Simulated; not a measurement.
in.yaml

```yaml
crystal:
  periodic: [false, false, false]
  atoms:
    - {symbol: Si, position_ang: [-0.042523, 0.096063, 1.701345]}
    - {symbol: As, position_ang: [0.039651, -0.018372, -0.635225]}
    - {symbol: H, position_ang: [0.026769, -1.426596, 1.763999]}
    - {symbol: H, position_ang: [-0.998195, -1.075279, -0.943937]}
    - {symbol: H, position_ang: [-0.790994, 1.190790, -1.009616]}
basis:
  gaussian: {orbitals: 6-31G}
total_charge: 1
magnetization: {spin_polarized: true, initial_magnetization: 1}
hamiltonian: {xc: {name: B3LYP}}
correlation: {method: bccd_t, electrons: outside_noble_gas}
accuracy: high
```

```sh
$ dft run in.yaml --threads 1 --pin off --events-out ev --progress --plain --max-ram 2393MiB
```

Output:

```
921 factors; integrals over basis functions are off by at most 5.1e-9 eV
mean field evaluation 1: about -68746.3896 eV, gradient 1.3e1 eV
mean field evaluation 2: about -68746.4601 eV, gradient 1.3e1 eV
mean field evaluation 4: about -68748.2202 eV, gradient 1.9e0 eV
mean field evaluation 8: about -68748.2751 eV, gradient 2.1e-1 eV
mean field evaluation 16: about -68748.2769 eV, gradient 5.0e-4 eV
mean field evaluation 32: about -68748.2541 eV, gradient 1.3e0 eV
mean field -68748.27693707 eV, -2526.4525781816 hartree, gradient 3.7e-8 eV, S^2 0.764381; 3 other end points of the search recorded, 0 dependent functions left out
19 core orbitals not correlated: weight in the atoms' cores, before any rotation towards them, 0.999 or more for the frozen orbitals, at most 0.000 for the correlated occupied ones
reference -68684.35318742 eV, -2524.1034237108 hartree; 6, 5 occupied and 23, 24 virtual orbitals, 921 factors
second order -2.81446091 eV of doubles, -0.25064435 eV of singles
cycle   1  -3.49811333 eV  change   -4.4e-1 eV  update   7.6e-2
cycle   2  -3.70558172 eV  change   -2.1e-1 eV  update   3.1e-2
cycle   3  -3.78243643 eV  change   -7.7e-2 eV  update   1.7e-2
cycle   4  -3.78781534 eV  change   -5.4e-3 eV  update   9.1e-3
...
cycle  24  -3.78752357 eV  change    1.2e-8 eV  update   4.7e-8
cycle  25  -3.78752358 eV  change   -1.1e-8 eV  update   3.4e-8
cycle  26  -3.78752360 eV  change   -1.3e-8 eV  update   1.0e-7
cycle  27  -3.78752362 eV  change   -2.6e-8 eV  update   4.3e-8
cycle  28  -3.78752363 eV  change   -3.6e-9 eV  update   1.9e-8
cycle  29  -3.78752362 eV  change    2.7e-9 eV  update   1.0e-8
cycle  30  -3.78752362 eV  change    7.2e-9 eV  update   5.3e-9
cycle  31  -3.78752361 eV  change    3.2e-9 eV  update   2.8e-9
cycle  32  -3.78752361 eV  change  -6.8e-10 eV  update   1.5e-9
cycle  33  -3.78752361 eV  change  -2.4e-10 eV  update  9.2e-10
perturbative correction -0.09913839 eV, -0.0036432687 hartree
Total energy: -68688.23984942 eV, -2524.2462559050 hartree
```

Ran on 1 thread of Arm Neoverse V2, shared host: 8.5 s wall, 0.24 GiB peak host memory.
